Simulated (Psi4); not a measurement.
# One shape, several levels: AlHF (SMILES [F][AlH])

We compute a comparison of 4 runs (UHF/STO-3G, UB3LYP/6-31G**, UO3LYP-D3(BJ)+ATM/6-31+G**) of AlHF. 

Program for the calculation: Psi4 1.11.

4 further runs of the same task are left out: 2 that didn't finish, 2 set aside as unsound or not needed.

**1. The system as given**

AlHF has 3 atoms, charge 0, and is taken as a doublet. As SMILES, `[F][AlH]`. The shape is that of a PBE0-D4/def2-TZVP optimisation.

Bond lengths: F1–Al2 1.656 Å, Al2–H3 1.607 Å. Angles: F1–Al2–H3 115.5°.

**2. Energy and gradient at UHF/STO-3G (run 1)**

Contents of alfh.xyz:

```xyz
3
AlFH
F      0.907100     0.893200     0.585600
Al    -0.432500     0.318000    -0.199500
H     -0.485400    -1.276100    -0.399300
```

Contents of alfh.py:

```python
import psi4

psi4.set_memory('1600 MB')
psi4.set_num_threads(1)
psi4.set_output_file('alfh.out', False)

with open('alfh.xyz') as f:
    atoms = ''.join(f.readlines()[2:])
molecule = psi4.geometry('0 2\n' + atoms + 'symmetry c1')

psi4.set_options({
    'basis': 'STO-3G',
    'reference': 'uhf',
    'puream': True,
    'e_convergence': 1e-09,
    'd_convergence': 1e-08,
    'scf_type': 'pk',
    'maxiter': 200,
})

e, wfn = psi4.gradient('hf', return_wfn=True)
psi4.oeprop(wfn, 'LOWDIN_CHARGES', 'QUADRUPOLE', 'WIBERG_LOWDIN_INDICES', title='HF')
print('gradient / Eh bohr^-1')
print(e.np.round(6))
print(f'energy = {wfn.energy():.10f} Eh')
```

Run with:

```console
$ python alfh.py
```

alfh.out:

```text
[...]
  Running in c1 symmetry.
[...]
  Nuclear repulsion =   43.396946493649182
[...]
  Multiplicity = 2
[...]
  Nalpha       = 12
  Nbeta        = 11
[...]
    Number of basis functions: 15
[...]
   @UHF iter   1:  -337.52489466854252   -1.39174e+00   1.55355e-02 ADIIS/DIIS
[...]
   @UHF iter  13:  -337.58842364032489   -1.70530e-13   4.40676e-09 DIIS
[...]
   @S^2 Observed:                7.598986286E-01
[...]
    Orbital Energies [Eh]
    ---------------------
    Alpha Occupied:
       1A    -57.731897     2A    -25.722832     3A     -4.683279
       4A     -2.914258     5A     -2.901096     6A     -2.899363
       7A     -1.348593     8A     -0.480324     9A     -0.397940
      10A     -0.361230    11A     -0.350928    12A     -0.173593
    Alpha Virtual:
      13A      0.341965    14A      0.591609    15A      0.645622
    Beta Occupied:
       1A    -57.722208     2A    -25.719826     3A     -4.664176
[...]
  @UHF Final Energy:  -337.58842364032489
   => Energetics <=
    Nuclear Repulsion Energy =             43.3969464936491818
    One-Electron Energy =                -562.4442373838544427
    Two-Electron Energy =                 181.4588672498802850
    Total Energy =                       -337.5884236403248906
  UHF NO Occupations:
  HONO-2 :   10  A 1.9992094
  HONO-1 :   11  A 1.9960242
[...]
  -Total Gradient:
     Atom            X                  Y                   Z
    ------   -----------------  -----------------  -----------------
       1        0.019321693197     0.012764970660     0.000000000000
       2       -0.010591709614     0.024935680515    -0.000000000000
       3       -0.008729983586    -0.037700651175     0.000000000000
[...]
 Multipole Moments:
 ------------------------------------------------------------------------------------
     Multipole            Electronic (a.u.)      Nuclear  (a.u.)        Total (a.u.)
 ------------------------------------------------------------------------------------
 L = 1.  Multiply by 2.5417464519 to convert [e a0] to [Debye]
 Dipole X            :          0.2676945           -1.0137479           -0.7460533
 Dipole Y            :          2.2197725           -1.8601452            0.3596272
 Dipole Z            :         -0.0000000            0.0000000           -0.0000000
 Magnitude           :                                                    0.8282073
 L = 2.  Multiply by 1.3450342976 to convert [e a0^2] to [Debye ang]
 Quadrupole XX       :        -59.1302210           47.8339475          -11.2962736
 Quadrupole XY       :        -23.6886954           21.9814294           -1.7072660
[...]
```

Standard output:

```text
gradient / Eh bohr^-1
[[ 0.019322  0.012765  0.      ]
 [-0.010592  0.024936 -0.      ]
 [-0.00873  -0.037701  0.      ]]
energy = -337.5884236403 Eh
```

Wall time 1.8 s (1 thread of Intel Xeon Platinum 8488C (Sapphire Rapids), shared host); peak memory 0.17 GiB.

**3. A single-point energy at UB3LYP/6-31G(d,p) (spherical functions) (run 2)**

Contents of input.dat:

```
memory 1600 MB

molecule mol {
  0 2
  F
  Al 1 1.655828
  H 2 1.607443 1 115.47102
  symmetry c1
}

set {
  basis 6-31G**
  reference uks
  puream true
  e_convergence 1e-09
  d_convergence 1e-08
  scf_type pk
  dft_radial_points 99
  dft_spherical_points 590
  maxiter 200
}

result, w = energy('b3lyp', return_wfn=True)
oeprop(w, 'QUADRUPOLE', 'LOWDIN_CHARGES', 'MAYER_INDICES', title='B3LYP')
```

Run with:

```console
$ psi4 input.dat output.dat -n 1
```

output.dat:

```text
[...]
  Running in c1 symmetry.
[...]
  Nuclear repulsion =   43.396938708735917
[...]
  Multiplicity = 2
[...]
  Nalpha       = 12
  Nbeta        = 11
[...]
    Number of basis functions: 37
[...]
   @UKS iter   1:  -342.80685057968549   -4.56394e-01   1.27411e-02 ADIIS/DIIS
[...]
   @UKS iter  11:  -342.88898039900096   -1.81899e-12   7.10312e-09 DIIS
[...]
   @S^2 Observed:                7.529186158E-01
[...]
    Orbital Energies [Eh]
    ---------------------
    Alpha Occupied:
       1A    -56.064168     2A    -24.650780     3A     -4.160093
       4A     -2.715235     5A     -2.712186     6A     -2.709247
       7A     -1.131454     8A     -0.455655     9A     -0.398039
      10A     -0.392665    11A     -0.365325    12A     -0.210125
    Alpha Virtual:
      13A     -0.061682    14A      0.015314    15A      0.079316
      16A      0.118963    17A      0.181677    18A      0.184196
      19A      0.266728    20A      0.437201    21A      0.467164
      22A      0.499448    23A      0.564275    24A      0.731521
      25A      1.011265    26A      1.290170    27A      1.303929
[...]
  @UKS Final Energy:  -342.88898039900096
   => Energetics <=
    Nuclear Repulsion Energy =             43.3969387087359166
    One-Electron Energy =                -563.8806017531401267
    Two-Electron Energy =                 201.4292002009990199
    DFT Exchange-Correlation Energy =     -23.8345175555957702
    Empirical Dispersion Energy =           0.0000000000000000
    VV10 Nonlocal Energy =                  0.0000000000000000
    Total Energy =                       -342.8889803990009568
[...]
 Multipole Moments:
 ------------------------------------------------------------------------------------
     Multipole            Electronic (a.u.)      Nuclear  (a.u.)        Total (a.u.)
 ------------------------------------------------------------------------------------
 L = 1.  Multiply by 2.5417464519 to convert [e a0] to [Debye]
 Dipole X            :         -1.5323389            1.3895101           -0.1428288
 Dipole Y            :          1.0412706           -1.5990894           -0.5578188
 Dipole Z            :         -0.0000000            0.0000000           -0.0000000
 Magnitude           :                                                    0.5758141
 L = 2.  Multiply by 1.3450342976 to convert [e a0^2] to [Debye ang]
 Quadrupole XX       :        -21.5938498            7.2776009          -14.3162488
 Quadrupole XY       :          7.4363416           -6.8811495            0.5551921
[...]
```

It took 6.6 s on 1 thread of Intel Xeon Platinum 8488C (Sapphire Rapids), shared host; peak memory 0.37 GiB.

Run 3 isn't shown in full; the table further down has it.

**4. Energy and one-electron properties at UO3LYP-D3(BJ)+ATM/6-31+G(d,p) (density fitting, Cartesian functions) (run 4)**

Contents of input.inp:

```
memory 1.6 GB

molecule molecule1 {
  0 2
  F      0.907100     0.893200     0.585600
  Al    -0.432500     0.318000    -0.199500
  H     -0.485400    -1.276100    -0.399300
}

set globals {
  basis     6-31+G**
  reference uks
  scf_type  df
}

result, w = energy('o3lyp-d3bjatm', return_wfn=True)
oeprop(w, 'ESP_AT_NUCLEI', 'MULLIKEN_CHARGES', 'DIPOLE', 'NO_OCCUPATIONS', 'MULTIPOLE(3)', title='O3LYP-D3BJATM')
```

Run with:

```console
$ psi4 input.inp input.out -n 1
```

input.out:

```text
[...]
  Running in cs symmetry.
[...]
  Nuclear repulsion =   43.396946493649182
[...]
  Multiplicity = 2
[...]
  Nalpha       = 12
  Nbeta        = 11
[...]
    Number of basis functions: 47
[...]
   @DF-UKS iter   1:  -342.73104725633885   -4.06857e-01   1.46201e-02 DIIS/ADIIS
[...]
   @DF-UKS iter   8:  -342.84179124341586   -5.10373e-08   9.47162e-07 DIIS
[...]
   @S^2 Observed:                7.526095889E-01
[...]
    Orbital Energies [Eh]
    ---------------------
    Alpha Occupied:
       1Ap   -55.791809     2Ap   -24.485202     3Ap    -4.112597
       1App   -2.680790     4Ap    -2.676389     5Ap    -2.673688
       6Ap    -1.113963     7Ap    -0.443544     8Ap    -0.386580
       2App   -0.384493     9Ap    -0.351404    10Ap    -0.202274
    Alpha Virtual:
       3App   -0.077113    11Ap    -0.016250    12Ap     0.004454
      13Ap     0.026348     4App    0.043485    14Ap     0.068934
      15Ap     0.092643     5App    0.225653    16Ap     0.231555
      17Ap     0.238728    18Ap     0.253069    19Ap     0.278286
       6App    0.286641    20Ap     0.326202     7App    0.417840
[...]
  @DF-UKS Final Energy:  -342.84179124341586
   => Energetics <=
    Nuclear Repulsion Energy =             43.3969464936491818
    One-Electron Energy =                -563.6314559422341972
    Two-Electron Energy =                 203.5329993712878149
    DFT Exchange-Correlation Energy =     -26.1383102075211653
    Empirical Dispersion Energy =          -0.0019709585975410
    VV10 Nonlocal Energy =                  0.0000000000000000
    Total Energy =                       -342.8417912434158552
[...]
 Multipole Moments:
 ------------------------------------------------------------------------------------
     Multipole            Electronic (a.u.)      Nuclear  (a.u.)        Total (a.u.)
 ------------------------------------------------------------------------------------
 L = 1.  Multiply by 2.5417464519 to convert [e a0] to [Debye]
 Dipole X            :          0.3266134           -1.0137479           -0.6871345
 Dipole Y            :          1.7555097           -1.8601452           -0.1046355
 Dipole Z            :          0.0000000            0.0000000            0.0000000
 Magnitude           :                                                    0.6950557
[...]
  Mulliken Charges: (a.u.)
   Center  Symbol    Alpha    Beta     Spin     Total
       1     F     4.69629  4.71207 -0.01578 -0.40836
       2    AL     6.65454  5.82712  0.82742  0.51834
       3     H     0.64917  0.46081  0.18836 -0.10998
   Total alpha = 12.00000, Total beta = 11.00000, Total charge = -0.00000
  Natural Orbital Occupations:
  Alpha Occupations:
  HONO-2 :    8 Ap    1.000
  HONO-1 :    9 Ap    1.000
[...]
```

It took 5.7 s on 1 thread of Intel Xeon Platinum 8488C (Sapphire Rapids), shared host; peak memory 0.29 GiB.

Atomic charges (e):

| atom | Mulliken |
| --- | --- |
| F1 | -0.408 |
| Al2 | +0.518 |
| H3 | -0.110 |

**5. All runs side by side**

| run | level | task | integration grid | energy (Eh) | dipole moment (D) | HOMO energy (eV) | LUMO energy (eV) | wall time |
| --- | --- | --- | --- | --- | --- | --- | --- | --- |
| 1 | UHF/STO-3G | gradient | – | -337.588424 | 2.11 | -4.72 | 7.52 | 1.8 s |
| 2 | UB3LYP/6-31G** (spherical functions) | energy | 99 radial × 590 angular | -342.888980 | 1.46 | -5.72 | -2.87 | 6.6 s |
| 3 | UO3LYP-D3(BJ)+ATM/6-31+G** (ZORA, density fitting, Cartesian functions) | properties | 75 radial × 302 angular | -343.631127 | 1.77 | -5.51 | -3.08 | 9 s |
| 4 | UO3LYP-D3(BJ)+ATM/6-31+G** (density fitting, Cartesian functions) | properties | 75 radial × 302 angular | -342.841791 | 1.77 | -5.50 | -3.07 | 5.7 s |

**6. What came out**

```
                                 quantity          value
                      run 4: total energy  -342.84179 Eh
                     run 4: dipole moment         1.77 D
run 4: HOMO energy (highest over α and β)       -5.50 eV
 run 4: LUMO energy (lowest over α and β)       -3.07 eV
                 run 4: dispersion energy   -5.17 kJ/mol
                              run 4: ⟨S²⟩          0.753
```

In words: The dipole moment (its size) runs from 1.46 D (UB3LYP/6-31G**) to 2.11 D (UHF/STO-3G). The two ends differ in method and basis. Totals of different functionals can't be ranked against each other. Some runs of one species differ in core potentials or relativity; totals across that change don't compare. In run 1 the basis is minimal, so the values are rough. All runs together took 23 s, the longest 9 s.
